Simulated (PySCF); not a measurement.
**`[H]/N=C\OCC`, C₃H₇NO**

Geometry:
```json
{"atom": "C1", "x (Å)": "-1.800", "y (Å)": "0.277", "z (Å)": "0.020"}
{"atom": "C2", "x (Å)": "-0.396", "y (Å)": "-0.300", "z (Å)": "0.060"}
{"atom": "O3", "x (Å)": "0.527", "y (Å)": "0.764", "z (Å)": "-0.143"}
{"atom": "C4", "x (Å)": "1.836", "y (Å)": "0.476", "z (Å)": "-0.146"}
{"atom": "N5", "x (Å)": "2.449", "y (Å)": "-0.602", "z (Å)": "0.004"}
{"atom": "H6", "x (Å)": "-2.527", "y (Å)": "-0.516", "z (Å)": "0.171"}
{"atom": "H7", "x (Å)": "-1.919", "y (Å)": "1.024", "z (Å)": "0.800"}
{"atom": "H8", "x (Å)": "-1.982", "y (Å)": "0.749", "z (Å)": "-0.942"}
{"atom": "H9", "x (Å)": "-0.269", "y (Å)": "-1.054", "z (Å)": "-0.729"}
{"atom": "H10", "x (Å)": "-0.205", "y (Å)": "-0.772", "z (Å)": "1.034"}
{"atom": "H11", "x (Å)": "2.411", "y (Å)": "1.382", "z (Å)": "-0.312"}
{"atom": "H12", "x (Å)": "1.876", "y (Å)": "-1.428", "z (Å)": "0.158"}
```

Method: GIAO X3LYP/pcseg-1 magnetisability, rotational g tensor and spin-rotation constants, non-relativistic, gas phase in PySCF 2.14.0. Geometry: GFN2-xTB.

Task: Give the nuclear spin-rotation constants along the inertial axes (H = +C I·J) beside the isotropic shieldings.

Result: Rotational constants 17.9028, 2.8036, 2.5002 GHz. A star marks the isotopologue with that one atom substituted, in its own axes.
| atom | isotope | Caa (kHz) | Cbb (kHz) | Ccc (kHz) | mean (kHz) | σ (ppm) |
| --- | --- | --- | --- | --- | --- | --- |
| N5 | 14N | 2.734 | 0.537 | 0.069 | 1.113 | 44.9 |
| H6 | 1H | -1.046 | -0.086 | -0.295 | -0.476 | 30.7 |
| H7 | 1H | -1.807 | -0.204 | -0.061 | -0.690 | 30.3 |
| H8 | 1H | -1.808 | -0.202 | -0.062 | -0.691 | 30.3 |
| H9 | 1H | -1.708 | -0.174 | -0.011 | -0.631 | 28.2 |
| H10 | 1H | -1.708 | -0.174 | -0.011 | -0.631 | 28.2 |
| H11 | 1H | -1.128 | 0.134 | -0.221 | -0.405 | 24.9 |
| H12 | 1H | -1.071 | 0.222 | -0.332 | -0.394 | 24.6 |
| C1 | 13C* | 2.164 | 0.353 | 0.361 | 0.960 | 175.0 |
| C2 | 13C* | 3.748 | 0.493 | 0.526 | 1.589 | 130.2 |
| O3 | 17O* | -2.703 | -0.866 | -0.314 | -1.294 | 158.6 |
| C4 | 13C* | 7.787 | 0.977 | 0.565 | 3.110 | 38.7 |

For the geometry as given, no vibrational averaging.

Timing: a run of the PySCF calculation behind this (12 atoms in its input) needed 7.6 s of wall time on one thread of Arm Neoverse V1, with a peak memory of 0.51 GiB. The host was shared, so the time is rough.
